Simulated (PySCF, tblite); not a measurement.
# C2H5O2+, a complex of two parts: NMR shifts, interaction energy, infrared bands, spin-spin couplings and electronic excitations, part 3 of 3

tblite 0.8.0 and PySCF 2.14.0. Atoms count from 0, parts from 1.

### 8 Indirect couplings: B3LYP/pcJ-1

The job: settings as JSON, then the geometry in Å.

```
{"job": {"kind": "j", "xc": "B3LYP", "basis": "pcJ-1"}, "charge": 1, "multiplicity": 1, "parts": [{"atoms": "0-6", "charge": 1, "multiplicity": 1}, {"atoms": "7-8", "charge": 0, "multiplicity": 1}]}
C     -0.609040    -0.137332    -0.283032
O      0.766981    -0.012530     0.221179
H     -0.975898    -1.108304     0.060506
H     -0.605009    -0.057224    -1.375011
H     -1.169216     0.675010     0.187687
H      1.371394    -0.719751    -0.057490
H      1.193657     0.917094     0.149429
C      1.868028     2.506054     0.128386
O      2.310214     3.533321     0.132568
```

With the program's defaults for keys left out, this is: B3LYP/pcJ-1 indirect spin-spin coupling, non-relativistic, gas phase.

The log of the run:

```text
coarse grid: 7448 points
cycle   1  E = -229.2160793553  dE =  6.113e-01  |g| = 7.395e-01  |ddm| = 2.150e+00
cycle   2  E = -228.6986714943  dE =  5.174e-01  |g| = 1.837e+00  |ddm| = 1.073e+00
cycle   3  E = -229.3141805259  dE = -6.155e-01  |g| = 1.657e-01  |ddm| = 7.614e-01
cycle   4  E = -229.3174482704  dE = -3.268e-03  |g| = 8.226e-02  |ddm| = 9.948e-02
cycle   5  E = -229.3185219272  dE = -1.074e-03  |g| = 9.980e-03  |ddm| = 4.025e-02
cycle   6  E = -229.3185401310  dE = -1.820e-05  |g| = 1.808e-03  |ddm| = 6.272e-03
cycle   7  E = -229.3185407845  dE = -6.535e-07  |g| = 5.426e-04  |ddm| = 1.236e-03
final grid: 71696 points
cycle   8  E = -229.3691124429  dE = -1.180e-04  |g| = 7.350e-03  |ddm| = 1.131e-02
cycle   9  E = -229.3690887226  dE =  2.372e-05  |g| = 1.361e-02  |ddm| = 8.787e-03
cycle  10  E = -229.3691207527  dE = -3.203e-05  |g| = 2.767e-03  |ddm| = 6.200e-03
cycle  11  E = -229.3691221857  dE = -1.433e-06  |g| = 4.819e-04  |ddm| = 1.447e-03
cycle  12  E = -229.3691222282  dE = -4.254e-08  |g| = 1.539e-04  |ddm| = 2.562e-04
cycle  13  E = -229.3691222319  dE = -3.662e-09  |g| = 2.515e-05  |ddm| = 7.673e-05
cycle  14  E = -229.3691222320  dE = -9.709e-11  |g| = 4.062e-06  |ddm| = 1.120e-05
converged SCF energy = -229.3691222320

Indirect spin-spin couplings (Hz)
  i      j    bonds     total        FC       PSO       DSO        SD
  0 C    1 O    1     12.639    18.250    -3.184    -0.077    -2.350
  0 C    2 H    1    169.615   169.057    -0.287     0.502     0.344
  0 C    3 H    1    166.843   166.206    -0.201     0.510     0.328
  0 C    4 H    1    166.584   166.015    -0.275     0.517     0.328
  0 C    5 H    2     -0.186    -0.585     1.197    -0.803     0.006
  0 C    6 H    2     -0.156    -0.427     0.979    -0.653    -0.055
  1 O    2 H    2     -5.967    -5.652    -0.643     0.156     0.172
  1 O    3 H    2     -0.519    -0.460    -0.477     0.204     0.214
  1 O    4 H    2     -7.143    -6.654    -0.765     0.136     0.140
  1 O    5 H    1   -115.646  -108.018    -7.532    -0.257     0.161
  1 O    6 H    1   -101.935   -98.661    -3.239    -0.350     0.314
  1 O    7 C   99    -49.742   -49.267    -0.193    -0.040    -0.243
  1 O    8 O   99      2.207     1.582     0.413    -0.019     0.231
  2 H    3 H    2     -9.503    -9.715     3.121    -3.211     0.302
  2 H    4 H    2    -14.757   -14.961     2.934    -3.054     0.324
  2 H    5 H    3      1.188     1.368     1.040    -1.280     0.060
  2 H    6 H    3     11.693    11.725     3.960    -4.014     0.022
  2 H    7 C   99      0.639     0.588     0.207    -0.177     0.020
  2 H    8 O   99     -0.196    -0.130    -0.224     0.151     0.007
  3 H    4 H    2    -10.183   -10.391     3.062    -3.152     0.298
  3 H    5 H    3     -0.268     0.045     1.305    -1.636     0.018
  3 H    6 H    3     -0.712    -0.407     1.190    -1.476    -0.019
  3 H    7 C   99     -0.219    -0.280    -0.015     0.064     0.013
  4 H    5 H    3     13.897    13.949     4.506    -4.594     0.035
  4 H    6 H    3      1.897     1.977     0.420    -0.592     0.092
  5 H    6 H    2     -1.393    -1.515     6.249    -6.384     0.257
  5 H    7 C   99      0.494     0.323     0.182    -0.087     0.076
  5 H    8 O   99     -0.263    -0.021    -0.445     0.187     0.015
  6 H    7 C   99     17.891    16.181    -0.643     1.325     1.029
  6 H    8 O   99     -1.870     0.922    -2.324     0.150    -0.618
  7 C    8 O    1     15.452    13.464    10.932     0.082    -9.027

== part 1 alone, relaxed ==
coarse grid: 5272 points
cycle   1  E = -115.9877579079  dE =  3.511e-01  |g| = 3.425e-01  |ddm| = 1.637e+00
cycle   2  E = -115.9885171017  dE = -7.592e-04  |g| = 3.574e-01  |ddm| = 3.274e-01
cycle   3  E = -116.0067454645  dE = -1.823e-02  |g| = 7.611e-02  |ddm| = 1.613e-01
cycle   4  E = -116.0077478310  dE = -1.002e-03  |g| = 6.420e-03  |ddm| = 3.766e-02
cycle   5  E = -116.0077546364  dE = -6.805e-06  |g| = 2.068e-03  |ddm| = 4.522e-03
final grid: 49280 points
cycle   6  E = -116.0313835611  dE = -6.769e-05  |g| = 2.885e-03  |ddm| = 7.800e-03
cycle   7  E = -116.0313834096  dE =  1.515e-07  |g| = 2.589e-03  |ddm| = 2.650e-03
cycle   8  E = -116.0313847977  dE = -1.388e-06  |g| = 6.015e-04  |ddm| = 1.531e-03
cycle   9  E = -116.0313848467  dE = -4.895e-08  |g| = 2.568e-04  |ddm| = 2.917e-04
cycle  10  E = -116.0313848578  dE = -1.112e-08  |g| = 2.451e-05  |ddm| = 1.224e-04
cycle  11  E = -116.0313848579  dE = -1.007e-10  |g| = 2.385e-06  |ddm| = 1.233e-05
converged SCF energy = -116.0313848579

Indirect spin-spin couplings (Hz)
  i      j    bonds     total        FC       PSO       DSO        SD
  0 C    1 O    1     14.238    19.968    -3.297    -0.070    -2.364
  0 C    2 H    1    172.471   172.074    -0.441     0.448     0.390
  0 C    3 H    1    171.604   171.131    -0.357     0.447     0.382
  0 C    4 H    1    172.389   171.992    -0.441     0.448     0.389
  0 C    5 H    2     -0.125    -0.519     1.224    -0.831     0.001
  0 C    6 H    2     -0.128    -0.520     1.223    -0.831     0.001
  1 O    2 H    2     -7.106    -6.766    -0.648     0.154     0.154
  1 O    3 H    2     -0.022    -0.045    -0.410     0.218     0.215
  1 O    4 H    2     -7.082    -6.739    -0.650     0.154     0.153
  1 O    5 H    1   -119.655  -113.057    -6.603    -0.200     0.205
  1 O    6 H    1   -119.644  -113.045    -6.604    -0.200     0.205
  2 H    3 H    2     -9.446    -9.626     3.230    -3.350     0.300
  2 H    4 H    2    -14.386   -14.564     3.061    -3.209     0.326
  2 H    5 H    3      1.218     1.388     1.032    -1.273     0.071
  2 H    6 H    3     13.125    13.214     4.497    -4.617     0.031
  3 H    4 H    2     -9.479    -9.659     3.228    -3.348     0.300
  3 H    5 H    3     -0.708    -0.344     1.461    -1.827     0.003
  3 H    6 H    3     -0.725    -0.360     1.466    -1.834     0.001
  4 H    5 H    3     13.152    13.240     4.499    -4.619     0.032
  4 H    6 H    3      1.254     1.421     1.020    -1.260     0.073
  5 H    6 H    2     -3.093    -3.519     7.464    -7.473     0.435

== part 2 alone, relaxed ==
coarse grid: 2176 points
cycle   1  E = -113.2298761612  dE =  1.934e-01  |g| = 5.873e-01  |ddm| = 1.371e+00
cycle   2  E = -112.8922972563  dE =  3.376e-01  |g| = 1.482e+00  |ddm| = 7.919e-01
cycle   3  E = -113.2895140465  dE = -3.972e-01  |g| = 3.612e-02  |ddm| = 6.133e-01
cycle   4  E = -113.2898025055  dE = -2.885e-04  |g| = 1.206e-02  |ddm| = 5.467e-02
cycle   5  E = -113.2898342265  dE = -3.172e-05  |g| = 2.038e-03  |ddm| = 1.165e-02
cycle   6  E = -113.2898348990  dE = -6.726e-07  |g| = 2.512e-04  |ddm| = 9.376e-04
final grid: 22416 points
cycle   7  E = -113.3170453873  dE = -4.694e-05  |g| = 5.583e-03  |ddm| = 5.876e-03
cycle   8  E = -113.3170239835  dE =  2.140e-05  |g| = 1.231e-02  |ddm| = 7.128e-03
cycle   9  E = -113.3170501029  dE = -2.612e-05  |g| = 4.617e-04  |ddm| = 5.245e-03
cycle  10  E = -113.3170501423  dE = -3.939e-08  |g| = 4.522e-05  |ddm| = 2.329e-04
cycle  11  E = -113.3170501427  dE = -3.922e-10  |g| = 8.243e-06  |ddm| = 3.444e-05
converged SCF energy = -113.3170501427

Indirect spin-spin couplings (Hz)
  i      j    bonds     total        FC       PSO       DSO        SD
  0 C    1 O    1     21.280    12.497    14.968     0.093    -6.277
```

Wall time 22 s (1 thread of Arm Neoverse V1, shared host); peak memory 0.81 GiB.

Beyond four bonds or across contacts, the largest of 1 Hz or more: O1–C7 -49.7 Hz, H6–C7 17.9 Hz, O1–O8 2.2 Hz, H6–O8 -1.9 Hz.

Couplings of 1 Hz or more over one to four bonds, nine at most for each number (isotopes 13C, 1H, 17O):

| pair | bonds | J (Hz) | Fermi contact (Hz) | dihedral (°) |
| --- | --- | --- | --- | --- |
| C0–H2 | 1 | 169.6 | 169.1 | – |
| C0–H3 | 1 | 166.8 | 166.2 | – |
| C0–H4 | 1 | 166.6 | 166.0 | – |
| O1–H5 | 1 | -115.6 | -108.0 | – |
| O1–H6 | 1 | -101.9 | -98.7 | – |
| C7–O8 | 1 | 15.5 | 13.5 | – |
| C0–O1 | 1 | 12.6 | 18.2 | – |
| H2–H4 | 2 | -14.8 | -15.0 | – |
| H3–H4 | 2 | -10.2 | -10.4 | – |
| H2–H3 | 2 | -9.5 | -9.7 | – |
| O1–H4 | 2 | -7.1 | -6.7 | – |
| O1–H2 | 2 | -6.0 | -5.7 | – |
| H5–H6 | 2 | -1.4 | -1.5 | – |
| H4–H5 | 3 | 13.9 | 13.9 | 175 |
| H2–H6 | 3 | 11.7 | 11.7 | -168 |
| H4–H6 | 3 | 1.9 | 2.0 | -51 |
| H2–H5 | 3 | 1.2 | 1.4 | 58 |

Quadrupole couplings from the field gradients of the same density:

| atom | isotope | eQq/h (MHz) | η |
| --- | --- | --- | --- |
| O1 | 17O | 12.1 | 0.22 |
| O8 | 17O | 4.706 | 0.02 |

What binding changes (parts relaxed alone, same level, their own basis):

| pair | alone (Hz) | in the cluster | change (Hz) |
| --- | --- | --- | --- |
| O1–H6 | -119.6 | -101.9 | +17.7 |
| C7–O8 | 21.3 | 15.5 | -5.8 |
| C0–H4 | 172.4 | 166.6 | -5.8 |
| C0–H3 | 171.6 | 166.8 | -4.8 |
| O1–H5 | -119.7 | -115.6 | +4.0 |
| C0–H2 | 172.5 | 169.6 | -2.9 |

### 9 TDDFT and polarisability: CAM-B3LYP/def2-SVPD

The job: settings as JSON, then the geometry in Å.

```
{"job": {"kind": "uv", "xc": "CAM-B3LYP", "basis": "def2-SVPD", "nstates": 6, "ntriplets": 2}, "charge": 1, "multiplicity": 1, "parts": [{"atoms": "0-6", "charge": 1, "multiplicity": 1}, {"atoms": "7-8", "charge": 0, "multiplicity": 1}]}
C     -0.609040    -0.137332    -0.283032
O      0.766981    -0.012530     0.221179
H     -0.975898    -1.108304     0.060506
H     -0.605009    -0.057224    -1.375011
H     -1.169216     0.675010     0.187687
H      1.371394    -0.719751    -0.057490
H      1.193657     0.917094     0.149429
C      1.868028     2.506054     0.128386
O      2.310214     3.533321     0.132568
```

Level: TDDFT CAM-B3LYP/def2-SVPD, vertical, gas phase, core orbitals frozen in the response.

The log of the run:

```text
coarse grid: 7448 points
cycle   1  E = -228.9426318370  dE =  6.157e-01  |g| = 6.899e-01  |ddm| = 3.296e+00
cycle   2  E = -228.7380965360  dE =  2.045e-01  |g| = 1.307e+00  |ddm| = 1.260e+00
cycle   3  E = -229.0478521123  dE = -3.098e-01  |g| = 8.537e-02  |ddm| = 8.149e-01
cycle   4  E = -229.0487891819  dE = -9.371e-04  |g| = 4.526e-02  |ddm| = 1.050e-01
cycle   5  E = -229.0491412917  dE = -3.521e-04  |g| = 9.885e-03  |ddm| = 3.684e-02
cycle   6  E = -229.0491586915  dE = -1.740e-05  |g| = 1.691e-03  |ddm| = 1.033e-02
cycle   7  E = -229.0491593494  dE = -6.579e-07  |g| = 4.228e-04  |ddm| = 2.387e-03
final grid: 71696 points
cycle   8  E = -229.1005999216  dE = -2.599e-05  |g| = 3.310e-03  |ddm| = 3.549e-02
cycle   9  E = -229.1005978310  dE =  2.091e-06  |g| = 5.027e-03  |ddm| = 6.772e-03
cycle  10  E = -229.1006022973  dE = -4.466e-06  |g| = 6.544e-04  |ddm| = 3.316e-03
cycle  11  E = -229.1006023855  dE = -8.820e-08  |g| = 2.092e-04  |ddm| = 8.369e-04
cycle  12  E = -229.1006023944  dE = -8.946e-09  |g| = 3.669e-05  |ddm| = 2.044e-04
cycle  13  E = -229.1006023947  dE = -2.160e-10  |g| = 1.653e-05  |ddm| = 3.700e-05
converged SCF energy = -229.1006023947

Static polarisability (au): isotropic 30.799, principal 25.277 27.721 39.399

Singlet excitations
state   eV       nm        f      main configurations
  1   9.0314    137.3   0.04095   H-1->L 0.53, H->L 0.33, H-2->L 0.10
  2   9.0940    136.3   0.04514   H-1->L+1 0.55, H->L+1 0.30, H-2->L+1 0.10
  3   9.4493    131.2   0.00006   H-3->L 0.52, H-4->L+1 0.41
  4   9.4605    131.1   0.00142   H->L+2 0.85
  5   9.8583    125.8   0.00000   H-4->L 0.43, H-3->L+1 0.43
  6   9.8589    125.8   0.00008   H-4->L+1 0.49, H-3->L 0.36

Triplet excitations (Tamm-Dancoff, eV): 6.9974 7.0417

== part 1 alone, relaxed ==
coarse grid: 5272 points
cycle   1  E = -115.8432482470  dE =  3.774e-01  |g| = 2.925e-01  |ddm| = 2.706e+00
cycle   2  E = -115.8591414986  dE = -1.589e-02  |g| = 1.867e-01  |ddm| = 5.054e-01
cycle   3  E = -115.8648199299  dE = -5.678e-03  |g| = 6.094e-02  |ddm| = 2.000e-01
cycle   4  E = -115.8654693449  dE = -6.494e-04  |g| = 1.260e-02  |ddm| = 4.393e-02
cycle   5  E = -115.8654989728  dE = -2.963e-05  |g| = 3.172e-03  |ddm| = 1.250e-02
cycle   6  E = -115.8655013517  dE = -2.379e-06  |g| = 4.198e-04  |ddm| = 4.082e-03
final grid: 49280 points
cycle   7  E = -115.8898880501  dE = -1.810e-05  |g| = 2.203e-03  |ddm| = 2.053e-02
cycle   8  E = -115.8898886659  dE = -6.158e-07  |g| = 1.629e-03  |ddm| = 5.154e-03
cycle   9  E = -115.8898893081  dE = -6.422e-07  |g| = 1.178e-04  |ddm| = 2.024e-03
cycle  10  E = -115.8898893111  dE = -2.917e-09  |g| = 7.264e-05  |ddm| = 1.550e-04
cycle  11  E = -115.8898893119  dE = -8.785e-10  |g| = 2.097e-05  |ddm| = 5.396e-05
converged SCF energy = -115.8898893119

Static polarisability (au): isotropic 17.140, principal 15.590 16.971 18.860

Singlet excitations
state   eV       nm        f      main configurations
  1   9.2602    133.9   0.00025   H->L 0.95
  2  10.4022    119.2   0.00410   H-1->L 0.92
  3  11.4706    108.1   0.00429   H->L+1 0.94
  4  11.4927    107.9   0.00708   H->L+2 0.65, H->L+3 0.14
  5  12.1950    101.7   0.10161   H-2->L 0.55, H->L+2 0.24, H->L+3 0.10
  6  12.4955     99.2   0.04198   H-1->L+2 0.82

Triplet excitations (Tamm-Dancoff, eV): 8.7006 9.8547

== part 2 alone, relaxed ==
coarse grid: 2176 points
cycle   1  E = -113.1010646761  dE =  1.530e-01  |g| = 5.512e-01  |ddm| = 1.575e+00
cycle   2  E = -112.9576480619  dE =  1.434e-01  |g| = 1.060e+00  |ddm| = 8.691e-01
cycle   3  E = -113.1612715473  dE = -2.036e-01  |g| = 1.878e-02  |ddm| = 5.721e-01
cycle   4  E = -113.1613340282  dE = -6.248e-05  |g| = 4.961e-03  |ddm| = 1.916e-02
cycle   5  E = -113.1613391598  dE = -5.132e-06  |g| = 1.046e-03  |ddm| = 4.660e-03
final grid: 22416 points
cycle   6  E = -113.1888464799  dE = -4.316e-06  |g| = 3.584e-03  |ddm| = 9.641e-03
cycle   7  E = -113.1888414841  dE =  4.996e-06  |g| = 6.518e-03  |ddm| = 5.384e-03
cycle   8  E = -113.1888490079  dE = -7.524e-06  |g| = 1.792e-04  |ddm| = 3.387e-03
cycle   9  E = -113.1888490142  dE = -6.282e-09  |g| = 2.101e-05  |ddm| = 1.872e-04
cycle  10  E = -113.1888490143  dE = -1.062e-10  |g| = 5.518e-06  |ddm| = 2.698e-05
converged SCF energy = -113.1888490143

Static polarisability (au): isotropic 12.966, principal 11.873 11.873 15.151

Singlet excitations
state   eV       nm        f      main configurations
  1   8.5180    145.6   0.08053   H->L+1 0.94
  2   8.5180    145.6   0.08053   H->L 0.94
  3   9.7683    126.9   0.00000   H-1->L 0.49, H-2->L+1 0.49
  4  10.1647    122.0   0.00000   H-2->L 0.31, H-1->L+1 0.31, H-2->L+1 0.19
  5  10.1647    122.0   0.00000   H-2->L+1 0.31, H-1->L 0.31, H-2->L 0.19
  6  11.7157    105.8   0.01472   H->L+2 0.91

Triplet excitations (Tamm-Dancoff, eV): 5.9973 5.9973
```

It took 12 s on 1 thread of Arm Neoverse V1, shared host; peak memory 0.58 GiB.

The orbitals next to the gap, with their largest atomic shares:

| orbital | eV | atoms |
| --- | --- | --- |
| HOMO−3 | -20.23 | O8 69 %, C7 30 % |
| HOMO−2 | -19.18 | C0 39 %, H4 15 %, H2 14 % |
| HOMO−1 | -18.38 | C7 37 %, C0 15 %, O1 14 % |
| HOMO | -17.78 | O1 36 %, C0 26 %, H3 14 % |
| LUMO | -5.01 | C7 52 %, O8 34 %, H6 6 % |
| LUMO+1 | -4.93 | C7 54 %, O8 35 %, H6 5 % |
| LUMO+2 | -4.34 | O1 35 %, H5 26 %, C0 15 % |

With each of the 6 states as a Gaussian band of 0.4 eV half-width at 1/e, the curve within the window shown has maxima at 137 nm (ε 3,500) L/(mol cm). Beyond the last state computed it falls off for lack of states. The curve at chosen wavelengths:

(nm, ε (L/mol/cm)): (122, 7), (123, 14), (124, 29), (125, 59), (126, 115), (127, 213), (128, 373), (129, 613), (130, 947), (131, 1371), (132, 1861), (133, 2374), (134, 2849), (135, 3222), (136, 3441), (137, 3479), (138, 3335), (139, 3039), (140, 2638), (141, 2184), (142, 1730), (143, 1312), (144, 955), (145, 669), (146, 451), (147, 293)

Ground-state properties from the same run:

| property | computed |
| --- | --- |
| polarisability (Å³) | 4.56 |
| HOMO–LUMO gap (eV) | 12.77 |
| −ε(HOMO) (eV) | 17.78 |

What binding changes (parts relaxed alone, same level, their own basis):

| part | S1 alone (eV) | f | α alone (Å³) |
| --- | --- | --- | --- |
| 1 | 9.26 | 0.000 | 2.54 |
| 2 | 8.52 | 0.081 | 1.92 |

### 10 Comparing the runs

Energies in kcal/mol, with wall time:

| run | counterpoise | BSSE | electrostatic | Pauli | orbital | dispersion | time |
| --- | --- | --- | --- | --- | --- | --- | --- |
| wB97M-D3(BJ)/def2-TZVPD | -13.59 | 0.09 | -12.43 | 18.98 | -19.12 | -1.10 | 41 s |
| PBE0-D3(BJ)/def2-TZVPD | -15.74 | 0.10 | -13.02 | 18.05 | -20.10 | -0.77 | 22 s |

### 11 Summary of results

What follows sums up all 3 parts.

| quantity | value |
| --- | --- |
| binding energy (GFN2-xTB) | -16.11 kcal/mol (rough: tight binding is poor for bare ions) |
| point group | C1 |
| rotational constants (main isotopes) | 30.43, 2.19, 2.08 GHz |
| shieldings of C, H, O (PBE0/pcSseg-2) | C7 3.1, C0 118.6, H6 19.8, H5 26.6, H2 26.6, H4 26.7, H3 26.9, O8 -85.8 ppm and more |
| largest proton shift on binding | H6, +5.81 ppm |
| interaction energy, counterpoise (wB97M-D3(BJ)/def2-TZVPD) | -13.59 kcal/mol |
| superposition error | 0.09 kcal/mol |
| binding energy (with deformation) | -11.91 kcal/mol |
| strongest single infrared mode (PBE0-D3(BJ)/def2-SVPD) | 2751 cm⁻¹ |
| largest coupling of the table (B3LYP/pcJ-1) | 1J(C,H) C0–H2, 169.6 Hz |
| lowest singlet (CAM-B3LYP/def2-SVPD) | 9.03 eV (137 nm), f = 0.041 |
| brightest single state of those computed | state 2, 9.09 eV, f = 0.045 |
| lowest triplet | 7.00 eV |
| range of the interaction energy over the runs of this table | -15.74 to -13.59 kcal/mol |

At its xTB geometry the search ends with the contact H6···C7 (inside the van der Waals sum, 1.63 Å); 6 starts can't prove it the lowest minimum. A later relaxation moves these distances. The start of the PBE0/def2-SVPD relaxation was shaken at random by about 0.01 Å, so part of the energy gained, and of the first lengths quoted, undoes that. Hydrogens of an XH3 group are listed apart at this fixed geometry; free rotation makes them one line at their mean. At PBE0/pcSseg-2: The widest tensor belongs to O8: span 746 ppm, with a paramagnetic part of -477 ppm. On binding (GIAO PBE0/pcSseg-2 NMR shielding, non-relativistic, gas phase), H6 moves most among the protons, 5.81 ppm downfield. No mode is imaginary at PBE0-D3(BJ)/def2-SVPD; the softest lies at 93 cm⁻¹. The interaction energy runs from -15.74 (PBE0-D3(BJ)/def2-TZVPD) to -13.59 kcal/mol (wB97M-D3(BJ)/def2-TZVPD).
